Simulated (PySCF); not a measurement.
H3N, SMILES N. Heavy atoms are numbered as in [NH3:1]. Hydrogens are named by the atom that carries them.

Coordinates come from a PBE0-D3(BJ)/def2-TZVPD optimisation.

These are M06-2X/def2-TZVPD in PySCF values and carry that method's errors.

Mulliken values depend strongly on the basis, most of all with diffuse functions as here. ESP charges are fitted to the potential on shells at 1.4 to 2.0 van der Waals radii. Atomic charges (e), one atom of each kind:

```csv
atom,IAO,ESP fit,Mulliken,meta-Löwdin
N1 (NH3),-0.77,-0.89,-0.80,(withheld)
H on N1,0.26,0.30,0.27,(withheld)
```

Q: Some entries are withheld; supply them. (The exact figures need the calculation; the answer reports its results.)

A: 
- N1 (NH3), meta-Löwdin: -0.65
- H on N1, meta-Löwdin: 0.22
